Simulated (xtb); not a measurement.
# C3H5FS (SMILES C=C(S)CF): GFN2-xTB


The calculation is run with xtb 6.7.1.

6 further runs of the same task are left out: 1 that didn't finish, 5 set aside as unsound or not needed.

### Step 1. Starting point

C3H5FS has 10 atoms, charge 0, and is taken as a singlet. As SMILES, `C=C(S)CF`. The shape was relaxed beforehand at GFN2-xTB. This is one conformer, not always the lowest.

Bond lengths: C1–C2 1.323 Å, C2–S3 1.775 Å, C2–C4 1.501 Å, C4–F5 1.367 Å, C1–H6 1.074 Å, C1–H7 1.075 Å, S3–H8 1.333 Å, C4–H9 1.098 Å, C4–H10 1.098 Å. Some angles: C1–C2–S3 121.1°, C1–C2–C4 124.6°, S3–C2–C4 114.3°, C2–C4–F5 111.6°, C2–C1–H6 121.5°, C2–C1–H7 120.8°, C2–S3–H8 96.7°, C2–C4–H9 110.9°, C2–C4–H10 110.9°, F5–C4–H9 106.8°.

### Step 2. Energy and forces at GFN2-xTB

Contents of .CHRG:

```
0
```

Contents of .UHF:

```
0
```

Contents of mol.coord:

```
$coord
     -0.806669280545      0.335252532318      2.800538211899  c
      0.247004212024     -0.377006031041      0.648000316217  c
      2.566643030002     -2.800027985845      0.573923052132  s
     -0.368500373754      0.726968191513     -1.891285148679  c
     -2.190644222985      2.550026668188     -1.717647663717  f
     -0.294430668573     -0.522505494007      4.568050078867  h
     -2.217009681876      1.797925119218      2.833997702662  h
      3.017049803176     -2.701892618467     -1.902368392400  h
     -1.097949775669     -0.730868586234     -3.175140511310  h
      1.301545088884      1.625374226778     -2.732589329636  h
$end
```

Command:

```sh
$ xtb mol.coord --grad --molden --norestart --gfn2 | tee run.log
```

Output:

```text
* xtb version 6.7.1
[...]
          :  # basis functions                  31          :
[...]
          :  # electrons                        30          :
[...]
          :  Hamiltonian                  GFN2-xTB          :
[...]
          :  net charge                          0          :
          :  unpaired electrons                  0          :
[...]
   *** convergence criteria satisfied after 11 iterations ***
[...]
         ::                     SUMMARY                     ::
         :::::::::::::::::::::::::::::::::::::::::::::::::::::
         :: total energy             -16.911298260455 Eh    ::
         :: gradient norm              0.000662326930 Eh/a0 ::
         :: HOMO-LUMO gap              4.223868847616 eV    ::
         ::.................................................::
         :: SCC energy               -17.076086787966 Eh    ::
         :: -> isotropic ES            0.017383043741 Eh    ::
         :: -> anisotropic ES          0.000590882590 Eh    ::
         :: -> anisotropic XC          0.002919284493 Eh    ::
         :: -> dispersion             -0.005685213064 Eh    ::
         :: repulsion energy           0.164788527511 Eh    ::
         :: add. restraining           0.000000000000 Eh    ::
         :: total charge              -0.000000000000 e     ::
         :::::::::::::::::::::::::::::::::::::::::::::::::::::
[...]
        15        2.0000           -0.3849844             -10.4760 (HOMO)
        16                         -0.2297601              -6.2521 (LUMO)
[...]
     #   Z          covCN         q      C6AA      α(0)
     1   6 c        2.895    -0.097    30.429     9.044
     2   6 c        2.931     0.043    27.038     8.528
     3  16 s        1.990    -0.223   150.602    20.655
     4   6 c        3.647     0.111    19.071     6.275
     5   9 f        0.784    -0.242    11.679     4.037
     6   1 h        0.926     0.058     2.222     2.331
     7   1 h        0.926     0.069     2.095     2.263
     8   1 h        0.923     0.161     1.320     1.797
     9   1 h        0.923     0.060     2.195     2.317
    10   1 h        0.924     0.060     2.200     2.319
[...]
     #   Z sym  total        # sym  WBO       # sym  WBO       # sym  WBO
 ---------------------------------------------------------------------------
     1   6 c    3.987 --     2 c    1.890     6 h    0.973     7 h    0.965
                             3 s    0.104
     2   6 c    3.959 --     1 c    1.890     3 s    1.035     4 c    1.003
     3  16 s    2.159 --     2 c    1.035     8 h    0.959     1 c    0.104
     4   6 c    3.906 --     2 c    1.003     9 h    0.958    10 h    0.957
                             5 f    0.945
     5   9 f    1.013 --     4 c    0.945
     6   1 h    0.997 --     1 c    0.973
     7   1 h    0.995 --     1 c    0.965
     8   1 h    0.974 --     3 s    0.959
     9   1 h    0.996 --     4 c    0.958
    10   1 h    0.996 --     4 c    0.957
 ---------------------------------------------------------------------------
[...]
molecular dipole:
                 x           y           z       tot (Debye)
 q only:        0.331      -0.247      -0.365
   full:        0.281      -0.153      -0.556       1.631
molecular quadrupole (traceless):
[...]
          | TOTAL ENERGY              -16.911298260455 Eh   |
          | GRADIENT NORM               0.000662326930 Eh/α |
          | HOMO-LUMO GAP               4.223868847616 eV   |
           -------------------------------------------------
[...]
```

Standard error:

```text
normal termination of xtb
```

It took 0.047 s on 1 thread of Intel Xeon Platinum 8488C (Sapphire Rapids), shared host.

### Step 3. Energy and forces at GFN2-xTB (ddCOSMO octanol)

Contents of coord:

```
$coord
     -0.806669280545      0.335252532318      2.800538211899  c
      0.247004212024     -0.377006031041      0.648000316217  c
      2.566643030002     -2.800027985845      0.573923052132  s
     -0.368500373754      0.726968191513     -1.891285148679  c
     -2.190644222985      2.550026668188     -1.717647663717  f
     -0.294430668573     -0.522505494007      4.568050078867  h
     -2.217009681876      1.797925119218      2.833997702662  h
      3.017049803176     -2.701892618467     -1.902368392400  h
     -1.097949775669     -0.730868586234     -3.175140511310  h
      1.301545088884      1.625374226778     -2.732589329636  h
$end
```

Command:

```sh
$ xtb coord --gfn 2 --grad --molden --norestart --cosmo octanol > coord.out
```

Output:

```text
* xtb version 6.7.1
[...]
      * Solvation model:               COSMO
        Solvent                        octanol
[...]
        Solvent mass                       1.3023E+02 g/mol
[...]
          :  # basis functions                  31          :
[...]
          :  # electrons                        30          :
[...]
          :  Hamiltonian                  GFN2-xTB          :
[...]
          :  net charge                          0          :
          :  unpaired electrons                  0          :
[...]
   *** convergence criteria satisfied after 12 iterations ***
[...]
         ::                     SUMMARY                     ::
         :::::::::::::::::::::::::::::::::::::::::::::::::::::
         :: total energy             -16.926051123879 Eh    ::
         :: total w/o Gsasa/hb       -16.916271168584 Eh    ::
         :: gradient norm              0.008547059495 Eh/a0 ::
         :: HOMO-LUMO gap              4.204402883362 eV    ::
         ::.................................................::
         :: SCC energy               -17.090839651390 Eh    ::
         :: -> isotropic ES            0.022869716150 Eh    ::
         :: -> anisotropic ES          0.000232789760 Eh    ::
         :: -> anisotropic XC          0.003282576259 Eh    ::
         :: -> dispersion             -0.005628164716 Eh    ::
         :: -> Gsolv                  -0.016005806934 Eh    ::
         ::    -> Gelec               -0.006225851639 Eh    ::
         ::    -> Gsasa               -0.009779955295 Eh    ::
         ::    -> Ghb                  0.000000000000 Eh    ::
         ::    -> Gshift               0.000000000000 Eh    ::
[...]
        15        2.0000           -0.3807480             -10.3607 (HOMO)
        16                         -0.2262391              -6.1563 (LUMO)
[...]
     #   Z          covCN         q      C6AA      α(0)
     1   6 c        2.895    -0.102    30.573     9.066
     2   6 c        2.931     0.045    26.996     8.521
     3  16 s        1.990    -0.262   152.346    20.774
     4   6 c        3.647     0.106    19.146     6.287
     5   9 f        0.784    -0.269    11.972     4.087
     6   1 h        0.926     0.052     2.298     2.370
     7   1 h        0.926     0.058     2.224     2.332
     8   1 h        0.923     0.209     1.054     1.605
     9   1 h        0.923     0.082     1.959     2.189
    10   1 h        0.924     0.082     1.960     2.189
[...]
     #   Z sym  total        # sym  WBO       # sym  WBO       # sym  WBO
 ---------------------------------------------------------------------------
     1   6 c    3.988 --     2 c    1.887     6 h    0.974     7 h    0.966
                             3 s    0.104
     2   6 c    3.962 --     1 c    1.887     3 s    1.039     4 c    1.006
     3  16 s    2.145 --     2 c    1.039     8 h    0.941     1 c    0.104
     4   6 c    3.888 --     2 c    1.006     9 h    0.954    10 h    0.954
                             5 f    0.928
     5   9 f    0.994 --     4 c    0.928
     6   1 h    0.997 --     1 c    0.974
     7   1 h    0.997 --     1 c    0.966
     8   1 h    0.956 --     3 s    0.941
     9   1 h    0.993 --     4 c    0.954
    10   1 h    0.993 --     4 c    0.954
 ---------------------------------------------------------------------------
[...]
molecular dipole:
                 x           y           z       tot (Debye)
 q only:        0.474      -0.340      -0.627
   full:        0.368      -0.211      -0.706       2.093
molecular quadrupole (traceless):
[...]
          | TOTAL ENERGY              -16.926051123879 Eh   |
          | GRADIENT NORM               0.008547059495 Eh/α |
          | HOMO-LUMO GAP               4.204402883362 eV   |
           -------------------------------------------------
[...]
```

Standard error:

```text
normal termination of xtb
```

It took 0.15 s on 1 thread of Intel Xeon Platinum 8488C (Sapphire Rapids), shared host.

### Step 4. Outcome

Level: GFN2-xTB.

| quantity | value |
| --- | --- |
| gas phase: total energy | -16.91130 Eh |
| gas phase: dipole moment | 1.63 D |
| gas phase: HOMO energy | -10.48 eV |
| gas phase: LUMO energy | -6.25 eV |
| gas phase: HOMO–LUMO gap | 4.22 eV |
| gas phase: dispersion energy | -14.93 kJ/mol |
| gas phase: largest force on an atom | 0.018 eV/Å |
| gas phase: mean polarisability (D4 model) | 59.6 bohr³ |
| ddCOSMO, octanol: total energy | -16.92605 Eh |
| ddCOSMO, octanol: dipole moment | 2.09 D |
| ddCOSMO, octanol: HOMO energy | -10.36 eV |
| ddCOSMO, octanol: LUMO energy | -6.16 eV |
| ddCOSMO, octanol: HOMO–LUMO gap | 4.20 eV |
| ddCOSMO, octanol: dispersion energy | -14.78 kJ/mol |
| ddCOSMO, octanol: solvent term in the energy | -42.0 kJ/mol |
| ddCOSMO, octanol: largest force on an atom | 0.323 eV/Å |
| ddCOSMO, octanol: mean polarisability (D4 model) | 59.4 bohr³ |
| energy change from gas to solvent at fixed shape | -0.401 eV |

**Reading.** The solvent model (ddCOSMO, octanol) lowers the energy by 0.40 eV (−9.3 kcal/mol) at the same shape. The largest force (ddCOSMO, octanol) is 0.32 eV/Å: the shape isn't a stationary point for this species at this level. Mulliken charges (gas phase) run from -0.24 on F5 to +0.16 on H8. Mulliken charges (ddCOSMO, octanol) run from -0.27 on F5 to +0.21 on H8.
